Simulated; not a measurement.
System: sulfur monoxide, SO (charge 0, triplet). SMILES: O=S
Structure (B3LYP-D3(BJ)/def2-TZVP minimum search):
```xyz
2

O      0.0000     0.0000    -0.9933
S      0.0000     0.0000     0.4966
```
Charge 0, spin multiplicity 3.

Wanted: atomisation energy, in kcal/mol. Set-up: atomisation electronic, to ground-state atoms; 6-31G* and kin with 6d, 5d where marked; open shells spin-unrestricted; non-relativistic; no spin-orbit coupling. First-principles rows: single points at B3LYP-D3(BJ) geometries.

| species | coefficient | E at HF/6-31G*, Eh | E at wB97M-V/def2-TZVPD, Eh |
|---|---|---|---|
| O=S (triplet) | -1 | -472.32713 | -473.37169 |
| O atom | +1 | -74.78393 | -75.07806 |
| S atom | +1 | -397.47596 | -398.09150 |

 1 Eh = 627.5095 kcal/mol.

### Question
Compute it at each level from the table.

### Answer

- HF/6-31G*: the sum of coefficient times E is 0.06724 Eh, or 42.19 kcal/mol. Result: 42.2 kcal/mol.
- wB97M-V/def2-TZVPD: the sum of coefficient times E is 0.20213 Eh, or 126.84 kcal/mol. Result: 126.8 kcal/mol.
